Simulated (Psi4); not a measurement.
# BH2ClO (SMILES OBCl) at B2PLYP/def2-SVPD (density fitting for correlation)

What is the vertical singlet–triplet gap of BH2ClO at B2PLYP/def2-SVPD (density fitting for correlation)? 

The results are computed with Psi4 1.11.

## 1. Starting point

BH2ClO has 5 atoms, charge 0, and is taken as a singlet. SMILES: `OBCl`. Geometry: relaxed at PBE0-D4/def2-TZVP. This is one conformer, not always the lowest.

Bond lengths: O1–B2 1.340 Å, B2–Cl3 1.766 Å, O1–H4 0.963 Å, B2–H5 1.189 Å. Angles: O1–B2–Cl3 121.0°, O1–B2–H5 119.8°, Cl3–B2–H5 119.2°, B2–O1–H4 113.9°.

## 2. The energy at B2PLYP/def2-SVPD (density fitting for correlation)

bclh2o.py reads:

```python
import psi4

psi4.set_memory(1600000000)
psi4.set_num_threads(1)
psi4.core.set_output_file('bclh2o.out', False)

mol = psi4.geometry("""
0 1
O     -1.63140056    -1.16898458    -0.00548021
B      0.71620620    -0.25927042     0.26059323
Cl     1.49023802     2.82703028    -0.74700874
H     -2.79244829     0.00226767    -0.77422079
H      2.31170197    -1.54031576     1.18788184
units bohr
symmetry c1
""")

psi4.set_options({
    'basis': 'def2-SVPD',
    'puream': True,
    'e_convergence': 1e-09,
    'd_convergence': 1e-08,
    'scf_type': 'pk',
    'dft_radial_points': 99,
    'dft_spherical_points': 590,
    'num_frozen_docc': 7,
})

e_tot = psi4.energy('b2plyp', molecule=mol)
print(f'total energy {e_tot:.8f} hartree = {e_tot * 27.211386:.5f} eV')
```

Command:

```bash
$ python bclh2o.py
```

bclh2o.out:

```text
[...]
  Running in c1 symmetry.
[...]
  Nuclear repulsion =   84.721670250700868
[...]
  Multiplicity = 1
[...]
  Nalpha       = 16
  Nbeta        = 16
[...]
    Number of basis functions: 86
[...]
   @RKS iter   1:  -560.87400506960864   -3.71364e-01   6.18158e-03 DIIS/ADIIS
[...]
   @RKS iter  11:  -560.98456756202211   -2.04636e-12   3.62997e-09 DIIS
[...]
    Orbital Energies [Eh]
    ---------------------
    Doubly Occupied:
       1A   -102.897256     2A    -19.781653     3A     -9.928721
       4A     -7.573442     5A     -7.569816     6A     -7.568833
       7A     -7.198849     8A     -1.193191     9A     -0.957787
      10A     -0.682596    11A     -0.556242    12A     -0.524339
      13A     -0.481554    14A     -0.429216    15A     -0.400067
      16A     -0.385617
[...]
  @RKS Final Energy:  -560.98456756202211
   => Energetics <=
    Nuclear Repulsion Energy =             84.7216702507008677
    One-Electron Energy =                -940.9400136891096054
    Two-Electron Energy =                 315.1131702282704623
    DFT Exchange-Correlation Energy =     -19.8793943518838567
    Empirical Dispersion Energy =           0.0000000000000000
    VV10 Nonlocal Energy =                  0.0000000000000000
    Total Energy =                       -560.9845675620221073
[...]
 Multipole Moments:
 ------------------------------------------------------------------------------------
     Multipole            Electronic (a.u.)      Nuclear  (a.u.)        Total (a.u.)
 ------------------------------------------------------------------------------------
 L = 1.  Multiply by 2.5417464519 to convert [e a0] to [Debye]
 Dipole X            :          0.9571009           -1.3289311           -0.3718302
 Dipole Y            :          2.0683331           -2.0113007            0.0570324
 Dipole Z            :         -0.5587184            0.4375798           -0.1211386
 Magnitude           :                                                    0.3952024
[...]
```

On the terminal:

```text
total energy -561.12603873 hartree = -15269.01723 eV
```

It took 11 s on 1 thread of Intel Xeon Platinum 8375C at 2.90GHz (Ice Lake), shared host; peak memory 0.97 GiB.

## 3. The triplet

bclh2o.inp reads:

```
memory 1600 mb

molecule {
  0 3
  O     -0.863300    -0.618600    -0.002900
  B      0.379000    -0.137200     0.137900
  Cl     0.788600     1.496000    -0.395300
  H     -1.477700     0.001200    -0.409700
  H      1.223300    -0.815100     0.628600
  symmetry c1
}

set {
  basis                def2-SVPD
  reference            uks
  puream               true
  e_convergence        1e-09
  d_convergence        1e-08
  scf_type             pk
  dft_radial_points    99
  dft_spherical_points 590
  num_frozen_docc      7
  maxiter              200
}

energy('b2plyp')
print_variables()
```

Command:

```bash
$ psi4 -n 1 bclh2o.inp bclh2o.out
```

bclh2o.out:

```text
[...]
  Running in c1 symmetry.
[...]
  Nuclear repulsion =   84.721670096920292
[...]
  Multiplicity = 3
[...]
  Nalpha       = 17
  Nbeta        = 15
[...]
    Number of basis functions: 86
[...]
   @UKS iter   1:  -560.52891335080130   -2.62721e-02   7.51275e-03 ADIIS/DIIS
[...]
   @UKS iter  18:  -560.72565877512648   -1.18234e-11   8.93246e-09 DIIS
[...]
   @S^2 Observed:                2.011288615E+00
[...]
    Orbital Energies [Eh]
    ---------------------
    Alpha Occupied:
       1A   -102.987697     2A    -19.734729     3A    -10.014833
       4A     -7.668836     5A     -7.654863     6A     -7.652392
       7A     -7.138319     8A     -1.156225     9A     -1.031913
      10A     -0.665480    11A     -0.586803    12A     -0.540810
      13A     -0.491353    14A     -0.476507    15A     -0.437269
      16A     -0.437207    17A     -0.138709
    Alpha Virtual:
      18A      0.026030    19A      0.057182    20A      0.065333
      21A      0.088450    22A      0.109773    23A      0.113328
      24A      0.119635    25A      0.155364    26A      0.158262
[...]
  @UKS Final Energy:  -560.72565877512648
   => Energetics <=
    Nuclear Repulsion Energy =             84.7216700969202918
    One-Electron Energy =                -940.0461711634284256
    Two-Electron Energy =                 314.4556827973722193
    DFT Exchange-Correlation Energy =     -19.8568405059905331
    Empirical Dispersion Energy =           0.0000000000000000
    VV10 Nonlocal Energy =                  0.0000000000000000
    Total Energy =                       -560.7256587751264760
[...]
 Multipole Moments:
 ------------------------------------------------------------------------------------
     Multipole            Electronic (a.u.)      Nuclear  (a.u.)        Total (a.u.)
 ------------------------------------------------------------------------------------
 L = 1.  Multiply by 2.5417464519 to convert [e a0] to [Debye]
 Dipole X            :          1.3332572           -1.3289311            0.0043261
 Dipole Y            :          2.8773418           -2.0113007            0.8660411
 Dipole Z            :         -0.7769049            0.4375798           -0.3393251
 Magnitude           :                                                    0.9301545
[...]
```

It took 24 s on 1 thread of Intel Xeon Platinum 8375C at 2.90GHz (Ice Lake), shared host; peak memory 0.97 GiB.

## 4. Summary of results

At B2PLYP/def2-SVPD (density fitting for correlation), 7 core orbitals frozen:

```
                                                         quantity          value
                                            singlet: total energy  -561.12604 Eh
                       singlet: HOMO energy (SCF part's orbitals)      -10.49 eV
                       singlet: LUMO energy (SCF part's orbitals)        0.73 eV
                     singlet: HOMO–LUMO gap (SCF part's orbitals)       11.23 eV
                                            triplet: total energy  -560.86750 Eh
triplet: HOMO energy (SCF part's orbitals) (highest over α and β)       -3.77 eV
                                                    triplet: ⟨S²⟩          2.011
                 vertical energy of the triplet above the singlet       7.035 eV
```

**Reading.** At this shape the triplet lies 7.04 eV (679 kJ/mol) above the singlet.
